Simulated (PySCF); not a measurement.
PySCF input:

```python
from pyscf import gto, scf, dft

mol = gto.M(
    atom='''
    C    -0.02065591   -0.69117402    0.00191644
    C     0.00318902    0.79171158   -0.00228017
    H     0.99466639   -1.11708979    0.00736434
    H    -0.52510368   -1.08729619    0.88639995
    H    -0.51775387   -1.09242584   -0.88441419
    H     0.07265744    1.34947244    0.92131550
    H     0.08033507    1.34411399   -0.92848321
    ''',
    basis='def2-tzvpd',
    charge=0,
    spin=1,
    verbose=4,
)

mf = dft.UKS(mol, xc='m062x').density_fit(auxbasis='def2-universal-jkfit')
mf.grids.level = 4
mf.conv_tol = 1e-9
mf.max_cycle = 100
mf.max_memory = 1500
mf.kernel()
if not mf.converged:
    mf = mf.newton()
    mf.kernel(mf.make_rdm1())
for _ in range(2):
    mo, _, stable, _ = mf.stability(return_status=True)
    if stable:
        break
    mf.kernel(mf.make_rdm1(mo, mf.mo_occ))
mf.analyze()
```

### Question
Predict the final energy.

### Answer
-79.13488 Eh (M06-2X/def2-TZVPD).

It need not be the lowest isomer of its formula.
